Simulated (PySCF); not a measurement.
Gas-phase reaction: C2H2 (acetylene) + 2 CH3OCH3 ⇌ CH3COOH + C4H10 (isobutane)

Energies from PySCF, thermal terms from the rigid-rotor harmonic-oscillator model, ideal gas at 1 bar. The comparison is the NASA 1993 polynomial table, which mixes measured and estimated data. † marks an energy on the PBE0/def2-TZVP geometry and frequencies; other levels use their own. CCSD(T) freezes the core. All species are closed-shell singlets. CCSD(T) isn't extrapolated to the basis-set limit.

Levels: a) CCSD(T)/def2-SVP†; b) ωB97M-V/def2-TZVP†; c) PBE0/def2-SVP†; d) PBE/def2-SVP; e) LDA/def2-TZVP†.

Q: Order the levels by the distance of their ΔH°(298 K) from the table for this reaction, closest first.

A: b (-8 kJ), a (-24 kJ), d (-36 kJ), c (-51 kJ), e (-66 kJ)

The table gives -427 kJ. The order holds for this reaction alone, and for the 1993 entries, some of which have been revised since.
